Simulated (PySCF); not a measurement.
Gas-phase reaction: 3 CH2CF2 + C4H6 (butadiene) = 6 F + 2 C5H6 (cyclopentadiene)

Energies from PySCF, thermal terms from the rigid-rotor harmonic-oscillator model, ideal gas at 1 bar. † marks an energy on the PBE0/def2-TZVP geometry and frequencies. MP2 and CCSD(T) freeze the core. Open shells (unrestricted): F (multiplicity 2); the rest are closed-shell singlets. Spin-orbit splitting is ignored; it lowers the true energy and changes the entropy of F. MP2 isn't extrapolated to the basis-set limit. CCSD(T) isn't extrapolated to the basis-set limit.

CCSD(T)/def2-SVP† gives ΔH°(298 K) = 1554 kJ.

What do ωB97X-V/def2-TZVP†, r2SCAN/def2-TZVP†, MP2/def2-SVP† give?

ωB97X-V/def2-TZVP†: 1695 kJ; r2SCAN/def2-TZVP†: 1722 kJ; MP2/def2-SVP†: 1645 kJ. For scale, ΔH°(298 K) is 1554 kJ at this level, 1707 kJ at ωB97M-V/def2-TZVP†, and runs from 949 to 2224 kJ over the 19 levels computed.
